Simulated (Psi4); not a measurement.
**MgHF (SMILES [F][MgH]): B3LYP/6-31G(d) (spherical functions)**

Aim: the vertical singlet–triplet gap of MgHF at B3LYP/6-31G* (spherical functions), from 2 runs. 

Program for the calculation: Psi4 1.11.

6 further runs of the same task are left out: 5 that didn't finish, 1 set aside as unsound or not needed.

### Step 1. Starting point

MgHF has 3 atoms, charge 0, and is taken as a singlet. As SMILES, `[F][MgH]`. Geometry: relaxed at PBE0-D4/def2-TZVP.

Bond lengths: F1–Mg2 1.756 Å, Mg2–H3 1.687 Å. Angles: F1–Mg2–H3 180.0°.

### Step 2. Energy and forces at B3LYP/6-31G(d) (spherical functions)

File calc.py:

```python
import psi4

psi4.set_memory('1600 MB')
psi4.set_num_threads(1)
psi4.set_output_file('run.log', False)

molecule = psi4.geometry("""
0 1
F     -1.378600     0.792200    -0.675100
Mg     0.014500    -0.032400     0.004400
H      1.353200    -0.824800     0.657400
symmetry c1
""")

psi4.set_options({
    'basis': '6-31G*',
    'puream': True,
    'e_convergence': 1e-09,
    'd_convergence': 1e-08,
    'scf_type': 'pk',
    'dft_radial_points': 99,
    'dft_spherical_points': 590,
})

e_tot, wfn = psi4.gradient("b3lyp", molecule=molecule, return_wfn=True)
psi4.oeprop(wfn, "MAYER_INDICES", "DIPOLE", "MULLIKEN_CHARGES")
print('gradient / Eh bohr^-1')
print(e_tot.np.round(6))
print(f'energy = {wfn.energy():.10f} Eh')
```

Launch:

```
$ python calc.py
```

run.log:

```text
[...]
  Running in c1 symmetry.
[...]
  Nuclear repulsion =   37.699329891020298
[...]
  Multiplicity = 1
[...]
  Nalpha       = 11
  Nbeta        = 11
[...]
    Number of basis functions: 34
[...]
   @RKS iter   1:  -300.44694864058289   -4.97316e-01   1.65229e-02 DIIS/ADIIS
[...]
   @RKS iter  10:  -300.56843017205301   -3.97904e-13   1.79792e-09 DIIS
[...]
    Orbital Energies [Eh]
    ---------------------
    Doubly Occupied:
       1A    -46.818467     2A    -24.595197     3A     -3.116215
       4A     -1.862607     5A     -1.862607     6A     -1.855371
       7A     -1.058886     8A     -0.362021     9A     -0.332406
      10A     -0.332406    11A     -0.294342
[...]
  @RKS Final Energy:  -300.56843017205301
   => Energetics <=
    Nuclear Repulsion Energy =             37.6993298910202981
    One-Electron Energy =                -495.7200556206634019
    Two-Electron Energy =                 179.5878421567804253
    DFT Exchange-Correlation Energy =     -22.1355465991903237
    Empirical Dispersion Energy =           0.0000000000000000
    VV10 Nonlocal Energy =                  0.0000000000000000
    Total Energy =                       -300.5684301720530129
[...]
  -Total Gradient:
     Atom            X                  Y                   Z
    ------   -----------------  -----------------  -----------------
       1       -0.000000001637     0.000000198562    -0.005630352906
       2        0.000000003074    -0.000000372983     0.007489700387
       3       -0.000000001429     0.000000173354    -0.001849014987
[...]
 Multipole Moments:
 ------------------------------------------------------------------------------------
     Multipole            Electronic (a.u.)      Nuclear  (a.u.)        Total (a.u.)
 ------------------------------------------------------------------------------------
 L = 1.  Multiply by 2.5417464519 to convert [e a0] to [Debye]
 Dipole X            :          0.0000005           -0.0000002            0.0000002
 Dipole Y            :         -0.0000583            0.0000295           -0.0000288
 Dipole Z            :         -2.8141801            3.2438015            0.4296214
 Magnitude           :                                                    0.4296214
[...]
  Mulliken Charges: (a.u.)
   Center  Symbol    Alpha    Beta     Spin     Total
       1     F     4.75618  4.75618  0.00000 -0.51235
       2    MG     5.71617  5.71617  0.00000  0.56766
       3     H     0.52765  0.52765  0.00000 -0.05530
   Total alpha = 11.00000, Total beta = 11.00000, Total charge =  0.00000
  Mayer Bond Indices:
[...]
```

Standard output:

```text
gradient / Eh bohr^-1
[[-0.        0.       -0.00563 ]
 [ 0.       -0.        0.00749 ]
 [-0.        0.       -0.001849]]
energy = -300.5684301721 Eh
```

Wall time 6.3 s (1 thread of Intel Xeon Platinum 8259CL at 2.50GHz (Skylake/Cascade Lake), shared host); peak memory 0.36 GiB.

### Step 3. The triplet: a single-point energy at UB3LYP/6-31G(d) (spherical functions)

File run.py:

```python
import numpy as np
from ase.calculators.psi4 import Psi4
from ase import Atoms

mol = Atoms(['F', 'Mg', 'H'], positions=[
    [-1.378600, 0.792200, -0.675100],
    [0.014500, -0.032400, 0.004400],
    [1.353200, -0.824800, 0.657400],
])
calc = Psi4(atoms=mol, method='b3lyp', basis='6-31G*', memory='1600MB', num_threads=1, charge=0, multiplicity=3, label='psi4-calc', reference='uks')
calc.psi4.set_options({'puream': True, 'e_convergence': 1e-09, 'd_convergence': 1e-08, 'scf_type': 'pk', 'dft_radial_points': 99, 'dft_spherical_points': 590, 'maxiter': 200})
mol.calc = calc

print(f'energy: {mol.get_potential_energy():.6f} eV')
```

Launch:

```
$ python run.py
```

psi4-calc.dat:

```text
[...]
  Running in c1 symmetry.
[...]
  Nuclear repulsion =   37.699329891020298
[...]
  Multiplicity = 3
[...]
  Nalpha       = 12
  Nbeta        = 10
[...]
    Number of basis functions: 34
[...]
   @UKS iter   1:  -300.22046533515436   -2.70833e-01   1.73136e-02 ADIIS/DIIS
[...]
   @UKS iter  14:  -300.36898885938439   -5.68434e-13   5.57766e-09 DIIS
[...]
   @S^2 Observed:                2.001689588E+00
[...]
    Orbital Energies [Eh]
    ---------------------
    Alpha Occupied:
       1A    -46.840412     2A    -24.607592     3A     -3.133722
       4A     -1.878766     5A     -1.875954     6A     -1.875954
       7A     -1.069991     8A     -0.463074     9A     -0.377714
      10A     -0.335486    11A     -0.335486    12A     -0.124183
    Alpha Virtual:
      13A     -0.046034    14A     -0.046034    15A      0.048982
      16A      0.108570    17A      0.145653    18A      0.145653
      19A      0.258187    20A      0.258187    21A      0.264188
      22A      0.307426    23A      0.307426    24A      0.535052
      25A      0.836833    26A      1.357206    27A      1.360211
[...]
  @UKS Final Energy:  -300.36898885938439
   => Energetics <=
    Nuclear Repulsion Energy =             37.6993298910202981
    One-Electron Energy =                -495.1843168170801164
    Two-Electron Energy =                 179.1921211330669053
    DFT Exchange-Correlation Energy =     -22.0761230663914425
    Empirical Dispersion Energy =           0.0000000000000000
    VV10 Nonlocal Energy =                  0.0000000000000000
    Total Energy =                       -300.3689888593843875
[...]
 Multipole Moments:
 ------------------------------------------------------------------------------------
     Multipole            Electronic (a.u.)      Nuclear  (a.u.)        Total (a.u.)
 ------------------------------------------------------------------------------------
 L = 1.  Multiply by 2.5417464519 to convert [e a0] to [Debye]
 Dipole X            :         -1.1157783            2.5738870            1.4581087
 Dipole Y            :          0.6604481           -1.5235285           -0.8630805
 Dipole Z            :         -0.5441844            1.2554740            0.7112896
 Magnitude           :                                                    1.8376403
[...]
```

On the terminal:

```text
energy: -8173.456506 eV
```

It took 9.9 s on 1 thread of Intel Xeon Platinum 8259CL at 2.50GHz (Skylake/Cascade Lake), shared host; peak memory 0.37 GiB.

### Step 4. Outcome

At B3LYP/6-31G* (spherical functions):

| quantity | value |
| --- | --- |
| singlet: total energy | -300.56843 Eh |
| singlet: dipole moment | 1.09 D |
| singlet: HOMO energy | -8.01 eV |
| singlet: LUMO energy | -1.01 eV |
| singlet: HOMO–LUMO gap | 7.00 eV |
| singlet: largest force on an atom | 0.385 eV/Å |
| triplet: total energy | -300.36899 Eh |
| triplet: dipole moment | 4.67 D |
| triplet: HOMO energy (highest over α and β) | -3.38 eV |
| triplet: ⟨S²⟩ | 2.002 |
| vertical energy of the triplet above the singlet | 5.427 eV |

What this shows: At this shape the triplet lies 5.43 eV (524 kJ/mol) above the singlet. The largest force (singlet) is 0.39 eV/Å: the shape isn't a stationary point for this species at this level.
